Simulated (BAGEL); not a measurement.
# UHF/cc-pVTZ (density fitting with cc-pvqz-jkfit) run of PO (Phosphorus monoxide)

Aim: the vertical doublet–quartet gap of PO (Phosphorus monoxide) at UHF/cc-pVTZ (density fitting with cc-pvqz-jkfit), from 2 runs. 

Program for the calculation: BAGEL 1.2.2.

2 further runs of the same task are left out: 2 set aside as unsound or not needed.

### Step 1. The molecule

PO has 2 atoms, charge 0, and is taken as a doublet. As SMILES, `O=[P]`. The coordinates come from a PBE0-D4/def2-TZVP relaxation.

Bond lengths: O1–P2 1.474 Å.

### Step 2. The energy at UHF/cc-pVTZ (density fitting with cc-pvqz-jkfit)

input.json

```json
{ "bagel" : [

{
  "title" : "molecule",
  "basis" : "cc-pvtz.json",
  "df_basis" : "cc-pvqz-jkfit",
  "angstrom" : "true",
  "geometry" : [
    { "atom" : "O", "xyz" : [       0.000000,       0.000000,      -0.009450 ] },
    { "atom" : "P", "xyz" : [       0.000000,       0.000000,       1.464540 ] }
  ]
},

{ "title" : "uhf", "nopen" : 1 },

{ "title" : "print", "file" : "orbitals.molden", "orbitals" : "true" }

]}
```

The basis set cc-pVTZ is read from a file made from the Basis Set Exchange's data (not shown).

Command:

```sh
$ BAGEL_NUM_THREADS=1 BAGEL input.json > input.out
```

The program printed:

```text
* using 1 threads per process

  ===============================================================
  ===============================================================

  *** Geometry ***

  { "atom" : "O", "xyz" : [      0.000000,      0.000000,     -0.017858 ] },
  { "atom" : "P", "xyz" : [      0.000000,      0.000000,      2.767579 ] },

  Number of auxiliary basis functions:      254

  Since a DF basis is specified, we compute 2- and 3-index integrals:
    o Being stored without compression. Storage requirement is 0.008 GB

  Number of basis functions:       64
  Number of electrons      :       23

    * METHOD: MOLECULE                             0.05

  *** Open-shell HF ***

  === Nuclear Repulsion ===
    43.0812049474

      * DIIS with orbital gradients will be used.

  === UHF iteration (cc-pvtz.json) ===
      0       -415.40400265          0.06037363           0.02
      1       -415.37448132          0.07475344           0.02
      2       -415.41120791          0.06137532           0.02
      3       -415.61808924          0.00341678           0.02
      4       -415.61930408          0.00071241           0.02
      5       -415.61942898          0.00021060           0.02
      6       -415.61945301          0.00007302           0.02
      7       -415.61946056          0.00003564           0.02
      8       -415.61946279          0.00001362           0.02
      9       -415.61946352          0.00000444           0.02
     10       -415.61946397          0.00000232           0.02
     11       -415.61946431          0.00000165           0.02
     12       -415.61946460          0.00000147           0.02
     13       -415.61946495          0.00000132           0.02
     14       -415.61946490          0.00000147           0.02
     15       -415.61946535          0.00000124           0.02
     16       -415.61946654          0.00000093           0.02
     17       -415.61946749          0.00000098           0.02
     18       -415.61946748          0.00000084           0.02
     19       -415.61946818          0.00000209           0.02
     20       -415.61946818          0.00000093           0.02
     21       -415.61946818          0.00000061           0.02
     22       -415.61946819          0.00000012           0.02
     23       -415.61946818          0.00000006           0.02
     24       -415.61946819          0.00000001           0.02
     25       -415.61946819          0.00000001           0.02
    * SCF iteration converged.

    * S^2 (UHF) is 0.7710

    * Permanent dipole moment:
           (   -0.000000,     0.000000,    -1.018965) a.u.

    * METHOD: UHF                                  0.58

    * METHOD: PRINT                                0.01

  ===============================================================
```

Wall time 0.76 s (1 thread of Arm Neoverse V1, shared host).

### Step 3. The quartet at the same level

input.json

```json
{ "bagel" : [

{
  "title" : "molecule",
  "basis" : "cc-pvtz.json",
  "df_basis" : "cc-pvqz-jkfit",
  "angstrom" : true,
  "geometry" : [
    { "atom" : "O", "xyz" : [       0.000000,       0.000000,      -0.009450 ] },
    { "atom" : "P", "xyz" : [       0.000000,       0.000000,       1.464540 ] }
  ]
},

{
  "title" : "uhf",
  "nopen" : 3
},

{
  "title" : "print",
  "file" : "orbitals.molden",
  "orbitals" : true
}

]}
```

The basis set cc-pVTZ is read from a file made from the Basis Set Exchange's data (not shown).

Command:

```sh
$ BAGEL_NUM_THREADS=1 BAGEL input.json > input.out
```

The program printed:

```text
* using 1 threads per process

  ===============================================================
  ===============================================================

  *** Geometry ***

  { "atom" : "O", "xyz" : [      0.000000,      0.000000,     -0.017858 ] },
  { "atom" : "P", "xyz" : [      0.000000,      0.000000,      2.767579 ] },

  Number of auxiliary basis functions:      254

  Since a DF basis is specified, we compute 2- and 3-index integrals:
    o Being stored without compression. Storage requirement is 0.008 GB

  Number of basis functions:       64
  Number of electrons      :       23

    * METHOD: MOLECULE                             0.05

  *** Open-shell HF ***

  === Nuclear Repulsion ===
    43.0812049474

      * DIIS with orbital gradients will be used.

  === UHF iteration (cc-pvtz.json) ===
      0       -415.32203033          0.04762319           0.02
      1       -415.34676457          0.05100073           0.02
      2       -415.38424251          0.04270266           0.02
      3       -415.49180051          0.00126053           0.02
      4       -415.49305611          0.00052724           0.02
      5       -415.49333631          0.00022748           0.02
      6       -415.49339284          0.00014111           0.02
      7       -415.49340980          0.00008041           0.02
      8       -415.49341505          0.00005286           0.02
      9       -415.49341735          0.00004286           0.02
     10       -415.49341959          0.00002469           0.02
     11       -415.49342072          0.00001364           0.02
     12       -415.49342094          0.00000483           0.02
     13       -415.49342100          0.00000188           0.02
     14       -415.49342101          0.00000064           0.02
     15       -415.49342101          0.00000018           0.02
     16       -415.49342101          0.00000007           0.02
     17       -415.49342101          0.00000005           0.02
     18       -415.49342101          0.00000004           0.02
     19       -415.49342101          0.00000001           0.02
     20       -415.49342101          0.00000001           0.02
    * SCF iteration converged.

    * S^2 (UHF) is 3.7900

    * Permanent dipole moment:
           (   -0.000000,     0.000000,    -0.897773) a.u.

    * METHOD: UHF                                  0.50

    * METHOD: PRINT                                0.01

  ===============================================================
```

Run time: 0.68 s. Hardware: 1 thread of Arm Neoverse V1, shared host.

### Step 4. Outcome

At UHF/cc-pVTZ (density fitting with cc-pvqz-jkfit):

```
                                        quantity          value
                           doublet: total energy  -415.61947 Eh
                          doublet: dipole moment         2.59 D
                                   doublet: ⟨S²⟩          0.771
                           quartet: total energy  -415.49342 Eh
                          quartet: dipole moment         2.28 D
                                   quartet: ⟨S²⟩          3.790
vertical energy of the quartet above the doublet       3.430 eV
```

**Reading.** At this shape the quartet lies 3.43 eV (79 kcal/mol) above the doublet.
